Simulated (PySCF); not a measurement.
**C2HO (ethynyloxy radical): levels of theory compared**

We compute a comparison of 5 runs (UMP2/STO-6G, UCCSDT/STO-6G, UCISD/STO-6G, UCCSD(T)/STO-6G, FCI/STO-6G) of C2HO (ethynyloxy radical). Input form: a Python script.

Program for the calculation: PySCF 2.14.0.

2 further runs of the same task are left out: 2 set aside as unsound or not needed.

## (1) Starting point

The species is C2HO (4 atoms), meant as a doublet with charge 0. SMILES: `C#C[O]`. The C1–H4 distance was set to 1.930 Å, away from the relaxed value. At this shape a bond of the SMILES string is far longer than usual.

Bond lengths: C1–C2 1.288 Å, C2–O3 1.167 Å. Angles: C1–C2–O3 170.9°.

## (2) A single-point energy at UMP2/STO-6G (run 1)

Contents of job.py:

```python
from pyscf import gto, mp

mol = gto.Mole()
mol.atom = '''
C       -0.378014      -0.589106      -0.190753
C        0.526786      -1.203106       0.489447
O        1.253286      -1.913006       1.063847
H       -0.793100       1.225500      -0.701600
'''
mol.max_memory = 1860
mol.verbose = 4
mol.charge = 0
mol.basis = 'sto-6g'
mol.spin = 1
mol.build()

mf = mol.UHF()
mf.conv_tol = 1e-10
mf.kernel()
if not mf.converged:
    mf = mf.newton().run(mf.mo_coeff, mf.mo_occ)

pt = mp.MP2(mf, frozen=3).run()
etot = pt.e_tot
print('Final energy', etot)
```

Run with:

```bash
$ OMP_NUM_THREADS=1 python job.py
```

Log:

```text
PySCF version 2.14.0

[INPUT] num. atoms = 4
[INPUT] num. electrons = 21
[INPUT] charge = 0
[INPUT] spin (= nelec alpha-beta = 2S) = 1
[INPUT] symmetry False subgroup None
[INPUT] Mole.unit = angstrom
[INPUT] Symbol           X                Y                Z      unit          X                Y                Z       unit  Magmom
[INPUT]  1 C     -0.378014000000  -0.589106000000  -0.190753000000 AA   -0.714342931251  -1.113248998338  -0.360470927439 Bohr   0.0
[INPUT]  2 C      0.526786000000  -1.203106000000   0.489447000000 AA    0.995481266255  -2.273540838821   0.924920782490 Bohr   0.0
[INPUT]  3 O      1.253286000000  -1.913006000000   1.063847000000 AA    2.368367295752  -3.615057414650   2.010379468440 Bohr   0.0
[INPUT]  4 H     -0.793100000000   1.225500000000  -0.701600000000 AA   -1.498741789393   2.315859365654  -1.325831848995 Bohr   0.0

nuclear repulsion = 50.662681052809
number of shells = 10
number of NR pGTOs = 96
number of NR cGTOs = 16
basis = sto-6g
ecp = {}

[... 121 lines left out ...]
converged SCF energy = -150.328089751799  <S^2> = 1.3223987  2S+1 = 2.5079065
[... 1 line left out ...]
******** <class 'pyscf.mp.ump2.UMP2'> ********
nocc = (np.int64(8), np.int64(7)), nmo = (13, 13)
frozen orbitals 3
E(UMP2) = -150.495666474794  E_corr = -0.167576722994957
E(SCS-UMP2) = -150.500037269572  E_corr = -0.171947517773006
E_corr(same-spin) = -0.0336283267164722
E_corr(oppo-spin) = -0.133948396278485
Final energy -150.49566647479412
```

Run time: 0.78 s. Hardware: 1 thread of Arm Neoverse V2, shared host; peak memory 0.12 GiB.

## (3) A single-point energy at UCCSDT/STO-6G (run 2)

Contents of calc.py:

```python
from pyscf import gto, scf, cc

molecule = gto.M(
    atom='''
C     -0.378014    -0.589106    -0.190753
C      0.526786    -1.203106     0.489447
O      1.253286    -1.913006     1.063847
H     -0.793100     1.225500    -0.701600
''',
    max_memory=1860,
    charge=0,
    verbose=4,
    spin=1,
    basis='sto-6g',
)

mf = scf.UHF(molecule)
mf.conv_tol = 1e-10
mf.kernel()
if not mf.converged:
    mf = mf.newton().run(mf.mo_coeff, mf.mo_occ)

mycc = cc.CCSDT(mf, frozen=3)
mycc.kernel()
etot = mycc.e_tot
print('E = %.10f Eh' % etot)
```

Run with:

```bash
$ OMP_NUM_THREADS=1 python calc.py
```

Log:

```text
PySCF version 2.14.0

[INPUT] num. atoms = 4
[INPUT] num. electrons = 21
[INPUT] charge = 0
[INPUT] spin (= nelec alpha-beta = 2S) = 1
[INPUT] symmetry False subgroup None
[INPUT] Mole.unit = angstrom
[INPUT] Symbol           X                Y                Z      unit          X                Y                Z       unit  Magmom
[INPUT]  1 C     -0.378014000000  -0.589106000000  -0.190753000000 AA   -0.714342931251  -1.113248998338  -0.360470927439 Bohr   0.0
[INPUT]  2 C      0.526786000000  -1.203106000000   0.489447000000 AA    0.995481266255  -2.273540838821   0.924920782490 Bohr   0.0
[INPUT]  3 O      1.253286000000  -1.913006000000   1.063847000000 AA    2.368367295752  -3.615057414650   2.010379468440 Bohr   0.0
[INPUT]  4 H     -0.793100000000   1.225500000000  -0.701600000000 AA   -1.498741789393   2.315859365654  -1.325831848995 Bohr   0.0

nuclear repulsion = 50.662681052809
number of shells = 10
number of NR pGTOs = 96
number of NR cGTOs = 16
basis = sto-6g
ecp = {}

[... 121 lines left out ...]
converged SCF energy = -150.328089751799  <S^2> = 1.3223987  2S+1 = 2.5079065
[... 17 lines left out ...]
WARN: A large `blksize_v_aaa` is being used, which may cause large memory consumption
[... 3 lines left out ...]
WARN: A large `blksize_v_aab` is being used, which may cause large memory consumption
[... 10 lines left out ...]
Init t2, MP2 energy = -0.167576741277607
[... 43 lines left out ...]
UCCSDT converged
[... 3 lines left out ...]
E = -150.5940672458 Eh
```

It took 4.2 s on 1 thread of Arm Neoverse V2, shared host; peak memory 0.11 GiB.

## (4) The energy at UCISD/STO-6G (run 3)

Contents of run.py:

```python
from pyscf import gto, ci

mol = gto.M(
    atom='''
C     -0.378014    -0.589106    -0.190753
C      0.526786    -1.203106     0.489447
O      1.253286    -1.913006     1.063847
H     -0.793100     1.225500    -0.701600
''',
    basis='sto-6g',
    charge=0,
    max_memory=1860,
    verbose=3,
    spin=1,
)

myscf = mol.UHF()
myscf.conv_tol = 1e-10
myscf.kernel()
if not myscf.converged:
    myscf = myscf.newton().run(myscf.mo_coeff, myscf.mo_occ)

cisd = ci.CISD(myscf, frozen=3)
cisd.kernel()
energy = cisd.e_tot
print('Final energy', energy)
```

Run with:

```bash
$ OMP_NUM_THREADS=1 python run.py
```

Log:

```text
converged SCF energy = -150.328089751799  <S^2> = 1.3223987  2S+1 = 2.5079065
E(UCISD) = -150.5408971121352  E_corr = -0.2128073603360565
Final energy -150.5408971121352
```

Run time: 0.88 s. Hardware: 1 thread of Arm Neoverse V2, shared host; peak memory 0.12 GiB.

Run 4 isn't shown in full; the table further down has it.

## (5) A single-point energy at FCI/STO-6G (run 5)

Contents of calc.py:

```python
from pyscf import gto, scf, mcscf

molecule = gto.M(
    atom='''
C     -0.378014    -0.589106    -0.190753
C      0.526786    -1.203106     0.489447
O      1.253286    -1.913006     1.063847
H     -0.793100     1.225500    -0.701600
''',
    verbose=3,
    charge=0,
    max_memory=1860,
    spin=1,
    basis='sto-6g',
)

myscf = scf.ROHF(molecule)
myscf.conv_tol = 1e-10
myscf.kernel()
if not myscf.converged:
    myscf = myscf.newton().run(myscf.mo_coeff, myscf.mo_occ)

cas = mcscf.CASCI(myscf, myscf.mo_coeff.shape[-1] - 3, (molecule.nelec[0] - 3, molecule.nelec[1] - 3))  # full CI above the frozen core
cas.fix_spin_(ss=0.75)
cas.kernel()
etot = cas.e_tot
print(f'total energy: {etot:.8f} hartree')
```

Run with:

```bash
$ OMP_NUM_THREADS=1 python calc.py
```

Log:

```text
converged SCF energy = -150.303144693371
CASCI E = -150.596015069445  E(CI) = -52.0657336698055  S^2 = 0.7500000
total energy: -150.59601507 hartree
```

Wall time 1.9 min (1 thread of Arm Neoverse V2, shared host); peak memory 0.59 GiB.

## (6) All runs side by side

| run | level | energy (Eh) | dipole moment (D) of the reference | HOMO energy (eV) | LUMO energy (eV) | wall time |
| --- | --- | --- | --- | --- | --- | --- |
| 1 | UMP2/STO-6G | -150.495666 | 1.34 | -7.01 | 3.04 | 0.78 s |
| 2 | UCCSDT/STO-6G | -150.594067 | 1.34 | -7.01 | 3.04 | 4.2 s |
| 3 | UCISD/STO-6G | -150.540897 | 1.34 | -7.01 | 3.04 | 0.88 s |
| 4 | UCCSD(T)/STO-6G | -150.589824 | 1.34 | -7.01 | 3.04 | 0.93 s |
| 5 | FCI/STO-6G | -150.596015 | 1.92 | – | – | 1.9 min |

## (7) Outcome

| quantity | value |
| --- | --- |
| run 5: total energy | -150.59602 Eh |
| run 5: dipole moment (Hartree–Fock density) | 1.92 D |
| run 5: correlation energy (3 core orbitals frozen) | -292.9 mEh |

**Reading.** Against full CI in this basis: UMP2 +100.3 mEh; UCCSDT +1.9 mEh; UCISD +55.1 mEh; UCCSD(T) +6.2 mEh. In runs 1, 2, 3, 4, 5 the basis is minimal, so the values are rough. Spin contamination of the reference: run 1 ⟨S²⟩ = 1.32, run 2 ⟨S²⟩ = 1.32, run 3 ⟨S²⟩ = 1.32, run 4 ⟨S²⟩ = 1.32. All runs together took 2 min, the longest 1.9 min.
